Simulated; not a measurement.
System: C2H8Cl2OSi2, net charge 0, singlet state. SMILES: C[SiH](C)O[SiH](Cl)Cl
Geometry from a B3LYP-D3(BJ)/def2-TZVP optimisation:
```xyz
15

C     -2.1678    -1.0660     0.5123
Si    -1.7940     0.1966    -0.8062
C     -2.3525     1.9050    -0.3191
O     -0.1482     0.2394    -1.0748
Si     1.2743     0.0695    -0.3539
Cl     1.6425    -1.9095     0.0538
Cl     1.2859     1.0944     1.4321
H     -1.7025    -0.7880     1.4607
H     -1.7960    -2.0525     0.2308
H     -3.2452    -1.1438     0.6764
H     -2.3973    -0.2009    -2.0986
H     -1.8796     2.2129     0.6159
H     -3.4356     1.9331    -0.1772
H     -2.0945     2.6365    -1.0871
H      2.3496     0.5846    -1.2011
```


Wanted: enthalpy of formation at 298 K (from the atomisation energy, B3LYP-D3(BJ)/def2-TZVP harmonic zero-point and thermal terms from the program, and the atoms' enthalpies of formation in the G2/97 table, which holds older values for B and Si; no spin-orbit terms, and no core term in the frozen-core levels), in kcal/mol. Cores are frozen in the correlated levels unless marked. UHF or UKS for open shells. Spin-orbit coupling is left out. Non-relativistic. The coupled-cluster limit lacks core correlation, which all-electron functionals hold. CBS(X,Y): correlation extrapolated as X^-3; Hartree-Fock from the larger set. [CCSD(T)-MP2]/basis is that difference in the basis named.

```
level                                                                 program  enthalpy of formation at 298 K (kcal/mol)  minus last row
-------------------------------------------------------------  --------------  -----------------------------------------  --------------
PBE-D3(BJ)/def2-TZVPD                                         unnamed + dftd3                                     -214.1            -0.5
revPBE-D3(BJ)/def2-TZVPD                                      unnamed + dftd3                                     -182.3            31.3
r2SCAN-D4/def2-TZVPD                                          unnamed + dftd4                                     -211.7             1.9
B3LYP-D3(BJ)/def2-TZVPD                                       unnamed + dftd3                                     -201.8            11.8
PBE0/6-31G*                                                           unnamed                                     -176.7            36.9
PBE0-D3(BJ)/def2-TZVPD                                        unnamed + dftd3                                     -203.3            10.3
PBE0/def2-TZVPD                                                       unnamed                                     -193.5            20.1
BHLYP-D3(BJ)/def2-TZVPD                                       unnamed + dftd3                                     -178.5            35.1
r2SCAN0/def2-TZVPD                                                    unnamed                                     -193.9            19.7
LC-wPBE/def2-TZVPD                                                    unnamed                                     -195.3            18.3
B2GP-PLYP-D4/def2-TZVPD                                       unnamed + dftd4                                     -190.7            22.9
RPA@PBE/cc-pV(Q+d)Z                                                   unnamed                                     -131.0            82.6
MP2/aug-cc-pV(T+d)Z                                                   unnamed                                     -204.7             8.9
RI-MP2/aug-cc-pV(T+d)Z                                                unnamed                                     -204.5             9.1
RI-MP2/aug-cc-pV(Q+d)Z                                                unnamed                                     -223.7           -10.1
CCSD/6-31G*                                                           unnamed                                      -59.4           154.2
CCSD/CBS(cc-pV(T+d)Z,cc-pV(Q+d)Z)                                     unnamed                                     -193.8            19.8
CCSD(T)/cc-pV(D+d)Z                                                   unnamed                                      -92.1           121.5
RI-MP2/CBS(cc-pV(T+d)Z,cc-pV(Q+d)Z)+[CCSD(T)-MP2]/cc-pV(D+d)Z         unnamed                                     -213.6             0.0
RI-MP2/CBS(cc-pV(T+d)Z,cc-pV(Q+d)Z)+[CCSD(T)-MP2]/cc-pV(T+d)Z         unnamed                                     -212.3             1.3
CCSD(T)/CBS(cc-pV(T+d)Z,cc-pV(Q+d)Z)                                  unnamed                                     -213.6             0.0
```
